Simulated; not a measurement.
A run for the program: R-PBE/def2-TZVPPD on C2H2 (SMILES C#C) with ghost functions, monomers drawn apart or pushed together. Files ending in .json are basis or fitting sets from the Basis Set Exchange.

Input:
```yaml
crystal:
  periodic: [false, false, false]
  atoms:
    - {symbol: C, position_ang: [0.59922706, 0.01699189, -0.69717942]}
    - {symbol: C, position_ang: [-0.35211841, -0.06359447, 0.02537379]}
    - {symbol: H, position_ang: [1.43727515, 0.08577140, -1.34713562]}
    - {symbol: H, position_ang: [-1.18549028, -0.13471466, 0.68289286]}
basis:
  gaussian:
    orbitals: def2-TZVPPD.json
    ghost_atoms:
      - {symbol: F, position_ang: [-1.09926043, 0.13363328, 3.50899896]}
      - {symbol: C, position_ang: [0.22720114, 0.10609130, 3.84344511]}
      - {symbol: F, position_ang: [0.46413252, -1.02922127, 4.55474679]}
      - {symbol: H, position_ang: [0.43871072, 0.96911074, 4.47614751]}
      - {symbol: H, position_ang: [0.81345700, 0.07949093, 2.92464492]}
hamiltonian:
  xc: {name: PBE}
scf: {lower_state_search: off}
```

Program output:

```
WARN dft: RAYON_NUM_THREADS=1 ignored (pool sized by the plan → 1); use --threads N
Functional definition: PBE
these checks for a lower state are left out or cut short: stability, starts, cluster_reference, orbital_swaps, neighbouring_geometries, increment
integrals: 0.14 GiB planned
1110 factors; their error is unknown
mean field: 1.15 GiB planned
mean field evaluation 1: about -2095.9259 eV, gradient 5.0e1 eV
mean field evaluation 2: about -2089.2168 eV, gradient 6.9e1 eV
mean field evaluation 4: about -2102.1561 eV, gradient 1.0e0 eV
mean field evaluation 8: about -2102.1417 eV, gradient 3.7e-2 eV
mean field -2102.14169438 eV, -77.2522823858 hartree, gradient 3.0e-6 eV, S^2 0.000000; 0 other end points of the search recorded, 0 dependent functions left out
reference -2102.14173152 eV, -77.2522837506 hartree; 7, 7 occupied and 252, 252 virtual orbitals, 1110 factors
Total energy: -2102.14173152 eV, -77.2522837506 hartree
Checks for a lower state left out: stability, starts, cluster_reference, orbital_swaps, neighbouring_geometries, increment
```

Self-consistency was reached.

Cost: very roughly 0.9 core-seconds.
